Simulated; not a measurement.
in.yaml

```yaml
crystal:
  periodic: [false, false, false]
  atoms:
    - {symbol: As, position_ang: [0.000180, 0.000018, -0.032875]}
    - {symbol: H, position_ang: [1.259297, 0.013995, 0.821503]}
    - {symbol: H, position_ang: [-0.648855, 1.086822, 0.811601]}
    - {symbol: H, position_ang: [-0.623856, -1.102121, 0.810570]}
basis:
  gaussian: {orbitals: def2-SVP, fitting: {mean_field: def2-universal-jkfit}}
total_charge: 1
magnetization: {spin_polarized: false, initial_magnetization: 1}
hamiltonian: {xc: hf}
output: {orbitals: {seedname: orbitals}}
```

```sh
$ dft run in.yaml --threads 1 --pin off --events-out ev --progress --plain --max-ram 2393MiB
```

The program prints:

```
320 factors; integrals over basis functions are off by at most 3.8e-1 eV
mean field evaluation 1: about -60825.1735 eV, gradient 9.4e0 eV
mean field evaluation 2: about -60825.6044 eV, gradient 2.9e0 eV
mean field evaluation 4: about -60825.6528 eV, gradient 2.1e-1 eV
mean field evaluation 8: about -60825.6531 eV, gradient 8.8e-6 eV
mean field -60825.65305464 eV, -2235.3015206496 hartree, gradient 8.8e-6 eV, S^2 0.750000; 0 other end points of the search recorded, 0 dependent functions left out
reference -60825.65305464 eV, -2235.3015206496 hartree; 18, 17 occupied and 29, 30 virtual orbitals, 320 factors
Total energy: -60825.65305464 eV, -2235.3015206496 hartree
```

Ran on 1 thread of Arm Neoverse V1, shared host: 0.25 s wall, 0.07 GiB peak host memory.
